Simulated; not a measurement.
`CC(O)CCO` + NH₃ → `NCCO` + `CCO`  (substitution at a C–C bond)

Gas-phase electronic energies from the program, PBE0-D4/def2-TZVP geometries. CBS: MP2 limit from def2 TZ/QZ plus the TZ coupled-cluster correction, frozen cores. This one scheme is used for every species. DFT in def2-TZVPP. B3LYP here is the variant with VWN-RPA as its local correlation; programs differ in this. One conformer a species, not always the lowest.

`CC(O)CCO`:

```xyz
16

C    -1.908    0.915   -0.293
C    -0.425    0.633   -0.380
O    -0.171    0.124   -1.674
C     0.040   -0.330    0.704
C     1.541   -0.548    0.728
O     2.048   -1.118   -0.475
H    -2.475   -0.014   -0.387
H    -2.210    1.581   -1.103
H    -2.162    1.387    0.659
H     0.122    1.583   -0.244
H     0.734   -0.213   -1.671
H    -0.477   -1.289    0.573
H    -0.260    0.060    1.684
H     2.058    0.411    0.830
H     1.826   -1.164    1.589
H     1.719   -2.019   -0.541
```

NH₃:

Cartesian coordinates in Å:
```
N -0.023 0.147 -0.240
H 0.896 0.245 0.175
H -0.695 0.451 0.453
H -0.177 -0.843 -0.389
```

`NCCO`:

Cartesian coordinates in Å:
```
N -0.388 0.507 1.377
C 0.234 -0.519 0.559
C 0.484 0.015 -0.828
O -0.777 0.280 -1.421
H -1.252 0.798 0.936
H -0.625 0.144 2.291
H 1.199 -0.792 0.999
H -0.358 -1.443 0.468
H 1.082 0.932 -0.755
H 1.043 -0.726 -1.415
H -0.642 0.803 -2.213
```

`CCO`:

Z-matrix (Å, degrees):
```
C
C 1 1.513
H 1 1.092 2 110.6
H 1 1.093 2 110.8 3 120.4
H 1 1.095 2 111.1 3 -120.1
O 2 1.413 1 112.9 3 56.8
H 2 1.099 1 110.2 3 -178.8
H 2 1.093 1 110.3 3 -60.9
H 6 0.961 2 108.2 1 58.8
```

| level | ΔE (eV) |
| --- | --- |
| B3LYP-D4 | 0.54 |
| ωB97M-V | 0.58 |
| r2SCAN | 0.57 |
| SCS-MP2/def2-QZVPP | 0.57 |

(1) What does CCSD(T)/CBS give? (Estimate.)

Largest T1 diagnostic among the species: 0.010.

## Answers

(1) The calculation gave: +0.61 eV. The listed levels differ from it by -0.07, -0.03, -0.04, -0.04 eV.

In def2-TZVPP, CCSD(T) changes the Hartree–Fock value by +0.22 eV (the triples alone add +0.04 eV) and MP2 changes it by +0.26 eV. The D4 term adds +0.08 eV with B3LYP and +0.05 eV with PBE0; it sums over pairs of atoms, weighted by their polarisabilities, and B3LYP, whose exchange is more repulsive, gets the larger term.

CCSD(T)/CBS has its own doubt, a few kJ/mol and more with outer-core shells, so smaller differences from it don't rank the levels.

Wall times of runs on species here (4 to 16 atoms): PBE0-D4/def2-TZVPP single point (4 runs), 0.46 to 11 s each on 2 threads, plus one NVIDIA H100 GPU for one of the runs; CCSD(T)/def2-TZVPP single point (4 runs), 1.6 to 30 s each on 2 threads, plus one NVIDIA H100 GPU for 2 of the runs; MP2/def2-QZVPP single point (2 runs), 10 to 15 s each on 2 threads, plus one NVIDIA H100 GPU for one of the runs; PBE0-D4/def2-TZVP vibrational analysis (3 runs), 7.5 s to 4.9 min each on 2 threads. The processor was AMD EPYC 7R13 (where recorded). Some hosts and some GPUs were shared, so the times are rough. The program was a development build.
